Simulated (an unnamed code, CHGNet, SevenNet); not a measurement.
# BiOI (P4/nmm, No. 129): properties by level of theory

```tsv
level (code)	lattice parameter a (Å)	c axis length (Å)
CHGNet 0.3.0	4.046	9.750
CHGNet-r²SCAN	4.004	9.780
SevenNet-0	4.030	9.965
SevenNet-l3i5	4.034	10.266
PBEsol (unnamed code)	3.976	9.312
```

The unnamed code's density-functional and Hartree–Fock values are scalar-relativistic unless marked +SOC, with PAW data made under PBE.

The unnamed code is an electronic-structure program.
